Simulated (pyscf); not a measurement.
Optimised with ωB97X-D3(BJ)/def2-SVP in PySCF.

Problem. For the elementary gas-phase step O=Ru(=O)=O (SMILES [O]=[Ru](=[O])=[O]) [singlet] + H₂S (SMILES S) → O=Ru(=O)(=O)=S (SMILES [O]=[Ru](=[O])(=[O])=[S]) + H₂ (SMILES [H][H]) (singlet surface; H–S, H–S broken, Ru–S, H–H formed), what barrier and reaction energy does ωB97M-D3(BJ)/def2-TZVP give, measured from the separated reactants?

Solution. ΔE‡ = 69.5 kcal/mol, ΔE = +27.6 kcal/mol. Zero-point energy shifts the barrier by -1.2 kcal/mol. It is a concerted two-bond exchange, with an imaginary mode of 957i cm⁻¹. One saddle was located; it need not be the lowest between these sides. One closed-shell reference is unstable to symmetry breaking; treat the single-reference values with care. Elements past Kr carry the def2 core potentials, without spin-orbit coupling.
